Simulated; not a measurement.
A run for the program: R-revPBE/def2-TZVPPD on H2O (SMILES O). Files ending in .json are basis or fitting sets from the Basis Set Exchange.

Input:
```yaml
crystal:
  periodic: [false, false, false]
  atoms:
    - {symbol: O, position_ang: [0.20833246, -0.05705035, 0.03326065]}
    - {symbol: H, position_ang: [0.33080413, 0.77345075, -0.43858485]}
    - {symbol: H, position_ang: [0.69397147, -0.71782353, -0.47160150]}
basis:
  gaussian:
    orbitals: def2-TZVPPD.json
hamiltonian:
  xc: {name: revPBE}
scf: {lower_state_search: off}
```

The log:

```
WARN dft: RAYON_NUM_THREADS=2 ignored (pool sized by the plan → 2); use --threads N
Functional definition: revPBE
these checks for a lower state are left out or cut short: stability, starts, cluster_reference, orbital_swaps, neighbouring_geometries, increment
integrals: 0.01 GiB planned
302 factors; their error is unknown
mean field: 0.11 GiB planned
mean field evaluation 1: about -2074.6669 eV, gradient 5.9e1 eV
mean field evaluation 2: about -2045.2462 eV, gradient 1.3e2 eV
mean field evaluation 4: about -2080.1415 eV, gradient 1.1e0 eV
mean field evaluation 8: about -2080.1406 eV, gradient 2.0e-2 eV
mean field -2080.14064845 eV, -76.4437588605 hartree, gradient 1.6e-6 eV, S^2 0.000000; 0 other end points of the search recorded, 0 dependent functions left out
reference -2080.14069781 eV, -76.4437606745 hartree; 5, 5 occupied and 69, 69 virtual orbitals, 302 factors
Total energy: -2080.14069781 eV, -76.4437606745 hartree
Checks for a lower state left out: stability, starts, cluster_reference, orbital_swaps, neighbouring_geometries, increment
```

The run converged.

Cost: very roughly 0.22 core-seconds.
